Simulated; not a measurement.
## Structure relaxation of KCd

All numbers below come from DFT PBE, scalar-relativistic, plane waves, PAW. Cutoff 420 eV, Γ-centred k mesh, Gaussian smearing, no spin polarisation in the final step.

The start puts KCd on the CrB structure type (Cmcm, No. 63), with K in place of Cr, Cd in place of B, at a guessed volume.

```xyz
4
Lattice="2.2464 -5.9271 0.0000 2.2464 5.9271 0.0000 0.0000 0.0000 4.4624" Properties=species:S:1:pos:R:3 pbc="T T T"
K     2.2464   -4.1964    3.3468
K     2.2464    4.1964    1.1156
Cd    2.2464   -0.5927    3.3468
Cd    2.2464    0.5927    1.1156
```

Steps on the 4×4×4 mesh (4 atoms). 8 of 8 steps are shown, and the free energy counts from the last. Trial steps that were taken back and renewals of the plane-wave basis can be among the rows.

```
step  ΔF (meV/atom) V (Å³/atom) P (GPa) largest force component (eV/Å)
   1          343.7        29.71    10.95                           1.596
   2          129.0        32.80     5.33                           0.481
   3           32.4        37.07     1.99                           0.119
   4            9.0        41.51    -0.05                           0.076
   5            8.2        41.26     0.03                           0.031
   6            1.7        41.26     0.41                           0.031
   7            0.1        42.17     0.12                           0.032
   8            0.0        42.17     0.12                           0.032
```

A final relaxation ran on a 10×10×10 mesh. The relaxed crystal, Cmcm (No. 63):

```cif
data_structure
_symmetry_space_group_name_H-M 'Cmcm'
_symmetry_Int_Tables_number 63
_cell_length_a 5.2708
_cell_length_b 13.0095
_cell_length_c 5.0413
_cell_angle_alpha 90.000
_cell_angle_beta 90.000
_cell_angle_gamma 90.000
_cell_volume 345.68
loop_
_atom_site_label
_atom_site_type_symbol
_atom_site_symmetry_multiplicity
_atom_site_Wyckoff_symbol
_atom_site_fract_x
_atom_site_fract_y
_atom_site_fract_z
_atom_site_occupancy
K1 K 4 c 0.00000 0.14745 0.75000 1
Cd1 Cd 4 c 0.00000 0.44199 0.75000 1
```

```
Volume per atom          : 43.21 Å³
Density                  : 2.91 g/cm³
Energy over the elements : -0.07 eV/atom
Gap on the 10×10×10 mesh : 0 eV (a metal)
```

Energies over the elements count from the elements' standard structures at the same level, with no empirical corrections.

The final run used a 10×10×10 mesh on its 4-atom cell and 0.10 eV smearing. For metals, differences of a few meV/atom aren't resolved.

A structure relaxed within its symmetry needn't be a true minimum.

Cost: 3 runs of about 2.9 core-minutes in all, on Intel Xeon 6975P-C (Granite Rapids) (shared hosts).